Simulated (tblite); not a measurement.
# C3H4FN (SMILES CC(F)C#N) at 3 levels

Aim: a comparison of 3 runs (GFN1-xTB, GFN2-xTB, IPEA1-xTB) of C3H4FN. 

The calculation is run with tblite 0.8.0.

21 further runs of the same task are left out: 21 set aside as unsound or not needed.

### Step 1. Starting point

C3H4FN: 9 atoms, total charge 0, spin state singlet. SMILES: `CC(F)C#N`. The C1–H6 distance was set to 1.413 Å, away from the relaxed value.

Bond lengths: C1–C2 1.525 Å, C2–F3 1.382 Å, C2–C4 1.455 Å, C4–N5 1.142 Å, C1–H7 1.088 Å, C1–H8 1.087 Å, C2–H9 1.101 Å. Angles: C1–C2–F3 109.8°, C1–C2–C4 110.7°, F3–C2–C4 109.4°, C2–C4–N5 178.6°, C1–C2–H9 111.7°, F3–C2–H9 106.2°, C4–C2–H9 109.0°, C2–C1–H7 109.9°, C2–C1–H8 109.8°, H7–C1–H8 109.2°. A long bond or contact: C1–H6 1.413 Å.

### Step 2. Energy and gradient at GFN1-xTB (run 1)

calc.py

```python
import json
import numpy as np
from ase import Atoms
from ase.units import Bohr
from tblite.ase import TBLite
from ase.units import kcal, mol as mol_
from ase.units import Debye

mol = Atoms(["C", "C", "F", "C", "N", "H", "H", "H", "H"], positions=Bohr * np.array([
    [0.212736, -1.168240, -1.137951],
    [-0.237340, 0.939372, 0.774225],
    [1.100208, 0.448156, 2.962886],
    [0.550033, 3.366347, -0.250253],
    [1.172528, 5.248684, -1.100365],
    [-0.523586, -3.505763, -0.076005],
    [2.207512, -1.256585, -1.627939],
    [-0.884893, -0.813312, -2.836966],
    [-2.237880, 1.056629, 1.331921],
]))
start = mol.get_positions()

mol.calc = TBLite(method="GFN1-xTB", charge=0, accuracy=0.1, verbosity=0)
print(f"Energy: {mol.get_potential_energy() / (kcal / mol_):.6f} kcal/mol")
print(f"Dipole: {np.linalg.norm(mol.get_dipole_moment()) / Debye:.4f} D")
print("Charges:", np.round(mol.get_charges(), 4))
print("Forces (eV/angstrom):")
for a, F in zip(mol, mol.get_forces()):
    print(f"{a.symbol:<2} {F[0]:11.6f} {F[1]:11.6f} {F[2]:11.6f}")
json.dump(dict(energy=mol.get_potential_energy(), forces=mol.get_forces().tolist(), dipole=mol.get_dipole_moment().tolist(), charges=mol.get_charges().tolist(),
               symbols=mol.get_chemical_symbols(), start=start.tolist(), final=mol.positions.tolist()), open("results.json", "w"))
```

Started as:

```bash
python calc.py
```

Log:

```text
Energy: -10514.510693 kcal/mol
Dipole: 3.4121 D
Charges: [-0.079   0.2313 -0.2784  0.1987 -0.2631  0.0368  0.0563  0.0461  0.0512]
Forces (eV/angstrom):
C    -1.027592   -3.269203    1.795757
C    -0.159343   -0.584718    0.287782
F    -0.135812    0.054917   -0.348868
C     0.015645   -0.370974    0.205824
N     0.177632    0.635422   -0.301268
H     1.277000    4.058652   -1.867526
H    -0.051323   -0.248197    0.121442
H    -0.123014   -0.220453    0.087788
H     0.026808   -0.055448    0.019069
```

Wall time 0.35 s (1 thread of Intel Xeon at 2.50GHz (Skylake/Cascade Lake), shared host).

### Step 3. Energy and gradient at GFN2-xTB (run 2)

start.xyz

```xyz
9

C      0.112575    -0.618206    -0.602178
C     -0.125595     0.497094     0.409702
F      0.582205     0.237154     1.567892
C      0.291065     1.781394    -0.132428
N      0.620475     2.777484    -0.582288
H     -0.277070    -1.855170    -0.040220
H      1.168165    -0.664956    -0.861468
H     -0.468265    -0.430386    -1.501258
H     -1.184235     0.559144     0.704822
```

job.py

```python
import json
import numpy as np
from tblite.interface import Calculator
from tblite.interface import symbols_to_numbers

symbols = list(map(str, np.loadtxt("start.xyz", skiprows=2, usecols=0, dtype=str, ndmin=1)))
numbers = np.array(symbols_to_numbers(symbols))
positions = np.loadtxt("start.xyz", skiprows=2, usecols=(1, 2, 3), ndmin=2) / 0.52917721

calculator = Calculator("GFN2-xTB", numbers, positions, charge=0, uhf=0)
calculator.set("accuracy", 0.1)
res = calculator.singlepoint()

print(f"Energy: {res.get('energy') * 27.211386:.8f} eV")
eps = np.atleast_2d(res.get("orbital-energies")) * 27.211386
occ = np.atleast_2d(res.get("orbital-occupations"))
filled = occ.sum(axis=0) if eps.shape[0] == 1 else occ[0]
homo = np.nonzero(filled > 0.5)[0].max()
print(f"HOMO {eps[0, homo]:.4f} eV")
if homo + 1 < eps.shape[1]:
    print(f"LUMO {eps[0, homo + 1]:.4f} eV, gap {eps[0, homo + 1] - eps[0, homo]:.4f} eV")
mu = res.get("dipole") * 2.541746
print(f"|mu|: {np.linalg.norm(mu):.4f} D, components " + " ".join(f"{c:.4f}" for c in mu))
q = res.get("charges")
g = res.get("gradient")
print("atom     charge      dE/dx        dE/dy        dE/dz   (Eh/bohr)")
for i, s in enumerate(symbols):
    print(f"{s:<2}{i + 1:<3} {q[i]:9.4f} {g[i, 0]:12.7f} {g[i, 1]:12.7f} {g[i, 2]:12.7f}")
print(f"gradient norm {np.linalg.norm(g):.6f} Eh/bohr")
out = {k: np.asarray(res.get(k)).tolist() for k in ("energy", "gradient", "charges", "dipole", "orbital-energies", "orbital-occupations")}
out.update(symbols=symbols, positions=(positions * 0.529177210903).tolist())
json.dump(out, open("results.json", "w"))
```

Started as:

```bash
python job.py
```

Log:

```text
------------------------------------------------------------
  cycle        total energy    energy error   density error
------------------------------------------------------------
      1     -15.87121795868  -1.6069965E+01   2.3391626E-01
      2     -15.93155187301  -6.0333914E-02   1.5298130E-01
      3     -16.00453416841  -7.2982295E-02   9.5404299E-02
      4     -16.03100415157  -2.6469983E-02   1.6595969E-02
      5     -16.03158477546  -5.8062389E-04   7.3780796E-03
      6     -16.03162545933  -4.0683874E-05   1.9911939E-03
      7     -16.03163402447  -8.5651397E-06   6.9595656E-04
      8     -16.03163449743  -4.7295752E-07   1.3415230E-04
      9     -16.03163448732   1.0113968E-08   9.0364670E-05
     10     -16.03163453318  -4.5859402E-08   2.5496457E-05
     11     -16.03163453567  -2.4938451E-09   7.9921298E-06
     12     -16.03163453611  -4.4241233E-10   3.8103548E-06
     13     -16.03163453622  -1.0798828E-10   2.4634461E-07
------------------------------------------------------------

 total:                                   0.010 sec
Energy: -436.24299558 eV
HOMO -12.1530 eV
LUMO -6.7204 eV, gap 5.4326 eV
|mu|: 3.3155 D, components -1.9617 -2.4764 -1.0058
atom     charge      dE/dx        dE/dy        dE/dz   (Eh/bohr)
C 1     -0.0852    0.0172487    0.0526682   -0.0253723
C 2      0.1599    0.0013238    0.0081080   -0.0017142
F 3     -0.2408    0.0000601   -0.0008132   -0.0000209
C 4      0.1143   -0.0004801    0.0008154    0.0014206
N 5     -0.1850    0.0001622    0.0001242   -0.0002854
H 6      0.0306   -0.0227635   -0.0720678    0.0328702
H 7      0.0721    0.0025140    0.0058908   -0.0034084
H 8      0.0601    0.0018743    0.0056359   -0.0033930
H 9      0.0739    0.0000605   -0.0003616   -0.0000966
gradient norm 0.103350 Eh/bohr
```

It took 0.37 s on 1 thread of Intel Xeon at 2.50GHz (Skylake/Cascade Lake), shared host.

### Step 4. Energy and gradient at IPEA1-xTB (run 3)

job.py

```python
"""IPEA1-xTB energy and gradient"""
import json
import numpy as np
from tblite.interface import Calculator

symbols = ["C", "C", "F", "C", "N", "H", "H", "H", "H"]
numbers = np.array([6, 6, 9, 6, 7, 1, 1, 1, 1])
positions = np.array([
    [0.112575, -0.618206, -0.602178],
    [-0.125595, 0.497094, 0.409702],
    [0.582205, 0.237154, 1.567892],
    [0.291065, 1.781394, -0.132428],
    [0.620475, 2.777484, -0.582288],
    [-0.277070, -1.855170, -0.040220],
    [1.168165, -0.664956, -0.861468],
    [-0.468265, -0.430386, -1.501258],
    [-1.184235, 0.559144, 0.704822],
]) / 0.52917721  # angstrom to bohr

calculator = Calculator("IPEA1-xTB", numbers, positions, charge=0, uhf=0)
calculator.set("accuracy", 0.1)
calculator.add("spin-polarization", 1.0)
result = calculator.singlepoint()

print(f"total energy: {result.get('energy'):.8f} Eh")
eps = np.atleast_2d(result.get("orbital-energies")) * 27.211386
occ = np.atleast_2d(result.get("orbital-occupations"))
filled = occ.sum(axis=0) if eps.shape[0] == 1 else occ[0]
homo = np.nonzero(filled > 0.5)[0].max()
print("  MO   occupation   energy/eV")
for i in range(max(0, homo - 4), min(eps.shape[1], homo + 5)):
    print(f"{i + 1:4d} {filled[i]:10.4f} {eps[0, i]:12.4f}")
mu = result.get("dipole") * 2.541746
print(f"|mu|: {np.linalg.norm(mu):.4f} D, components " + " ".join(f"{c:.4f}" for c in mu))
q = result.get("charges")
g = result.get("gradient")
print("atom     charge      dE/dx        dE/dy        dE/dz   (Eh/bohr)")
for i, s in enumerate(symbols):
    print(f"{s:<2}{i + 1:<3} {q[i]:9.4f} {g[i, 0]:12.7f} {g[i, 1]:12.7f} {g[i, 2]:12.7f}")
print(f"gradient norm {np.linalg.norm(g):.6f} Eh/bohr")
out = {k: np.asarray(result.get(k)).tolist() for k in ("energy", "gradient", "charges", "dipole", "orbital-energies", "orbital-occupations")}
out.update(symbols=symbols, positions=(positions * 0.529177210903).tolist())
json.dump(out, open("results.json", "w"))
```

Started as:

```bash
python job.py
```

Log:

```text
------------------------------------------------------------
  cycle        total energy    energy error   density error
------------------------------------------------------------
      1     -18.13969950832  -1.8400384E+01   3.7876602E-01
      2     -17.98267037912   1.5702913E-01   3.6126766E-01
      3     -18.46405029963  -4.8137992E-01   1.9286285E-01
      4     -18.57118606829  -1.0713577E-01   5.7521813E-02
      5     -18.60521892472  -3.4032856E-02   1.4071687E-02
      6     -18.60630884411  -1.0899194E-03   6.1443745E-03
      7     -18.60651919922  -2.1035512E-04   1.0686127E-03
      8     -18.60652131339  -2.1141668E-06   5.5014328E-04
      9     -18.60652304041  -1.7270193E-06   4.5892707E-05
     10     -18.60652305114  -1.0734595E-08   5.3215422E-06
     11     -18.60652305133  -1.9130653E-10   1.3811720E-06
------------------------------------------------------------

 total:                                   0.015 sec
total energy: -18.60652305 Eh
  MO   occupation   energy/eV
  10     1.0000     -15.0410
  11     1.0000     -14.8792
  12     1.0000     -14.4856
  13     1.0000     -13.8243
  14     1.0000     -13.5671
  15     0.0000      -6.2817
  16     0.0000      -5.6258
  17     0.0000      -5.3431
  18     0.0000      -4.1255
|mu|: 3.9098 D, components -2.4250 -2.8681 -1.0863
atom     charge      dE/dx        dE/dy        dE/dz   (Eh/bohr)
C 1     -0.0340    0.0275598    0.0882221   -0.0474218
C 2      0.1277    0.0068733    0.0080289   -0.0007361
F 3     -0.1975    0.0001627   -0.0024314    0.0042759
C 4      0.1342   -0.0024042    0.0017780   -0.0005412
N 5     -0.2331    0.0016943    0.0032729   -0.0017897
H 6      0.0349   -0.0345892   -0.1118841    0.0502030
H 7      0.0433    0.0018593    0.0067683   -0.0036776
H 8      0.0464    0.0037909    0.0053208   -0.0024039
H 9      0.0781   -0.0049469    0.0009245    0.0020913
gradient norm 0.165317 Eh/bohr
```

Run time: 0.37 s. Hardware: 1 thread of Intel Xeon at 2.50GHz (Skylake/Cascade Lake), shared host.

### Step 5. The series

| run | level | spin polarization | energy (Eh) | dipole moment (D) | largest force (eV/Å) | wall time |
| --- | --- | --- | --- | --- | --- | --- |
| 1 | GFN1-xTB | – | -16.755939 | 3.41 | 4.647 | 0.35 s |
| 2 | GFN2-xTB | – | -16.031635 | 3.32 | 4.238 | 0.37 s |
| 3 | IPEA1-xTB | 1 | -18.606523 | 3.91 | 6.552 | 0.37 s |

### Step 6. Outcome

| quantity | value |
| --- | --- |
| run 3: total energy | -18.60652 Eh |
| run 3: dipole moment | 3.91 D |
| run 3: HOMO energy | -13.57 eV |
| run 3: LUMO energy | -6.28 eV |
| run 3: HOMO–LUMO gap | 7.29 eV |
| run 3: largest force on an atom | 6.552 eV/Å |

In words: The dipole moment (its size) runs from 3.32 D (GFN2-xTB) to 3.91 D (IPEA1-xTB). Force-field and semi-empirical energies have zeros of their own, so their totals don't compare. All runs together took 1.1 s, the longest 0.37 s.
